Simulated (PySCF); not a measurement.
Compound: C₅H₄.
Atom-mapped SMILES: `[CH:1]#[C:2][C:3]1=[CH:4][CH2:5]1` (hydrogens: H6 on C1; H7 on C4; H8, H9 on C5)

Level of theory: EOM-IP-CCSD/aug-cc-pVDZ in PySCF, restricted Hartree–Fock reference, frozen core, non-relativistic, gas phase, PBE0-D3(BJ)/def2-SVP geometry.

Hartree–Fock orbital energies give these Koopmans values (eV): HOMO 9.15, HOMO-1 10.43, HOMO-2 12.32, HOMO-3 12.59, HOMO-4 14.40, HOMO-5 16.59, HOMO-6 18.94, HOMO-7 19.70.

Q: What vertical ionisation energies does EOM-IP-CCSD give?

A: 
| leading hole (HF orbital) | Koopmans (eV) | EOM-IP-CCSD (eV) | change (eV) | one-hole share |
| --- | --- | --- | --- | --- |
| HOMO | 9.15 | 9.26 | +0.11 | 0.96 |
| HOMO-1 | 10.43 | 10.15 | -0.28 | 0.96 |
| HOMO-3 | 12.59 | 11.67 | -0.92 | 0.95 |
| HOMO-2 | 12.32 | 11.82 | -0.50 | 0.94 |
| HOMO-4 | 14.40 | 13.22 | -1.18 | 0.94 |
| HOMO-5 | 16.59 | 15.30 | -1.29 | 0.92 |
| HOMO-6 | 18.94 | 17.02 | -1.92 | 0.93 |
| HOMO-7 | 19.70 | 17.69 | -2.01 | 0.91 |

Q: Does the order of the lines follow the orbital energies?

A: No: the HOMO-3 hole (11.67 eV) falls below the HOMO-2 hole (11.82 eV). The corrections run from -2.01 to +0.11 eV, with a mean of -1.00 eV over the 8 lines; EOM-IP-CCSD lies above the Koopmans value for HOMO.

Q: At what kinetic energies would He I light (21.22 eV) eject these electrons?

A: 11.96 eV (HOMO), 11.07 eV (HOMO-1), 9.55 eV (HOMO-3), 9.40 eV (HOMO-2), 8.00 eV (HOMO-4), 5.92 eV (HOMO-5), 4.20 eV (HOMO-6), 3.53 eV (HOMO-7).

Lines less than 0.15 eV apart could change places at a higher level. One root was sought for each valence orbital with −ε under 21 eV, eight at most, so deeper holes and satellites are missing; no vibrational structure.

Run time: the PySCF run behind this (9 atoms in its input) needed 3.5 min of wall time on one thread of Arm Neoverse V1, with a peak memory of 2.7 GiB. The host was shared with other jobs, which can slow a run.
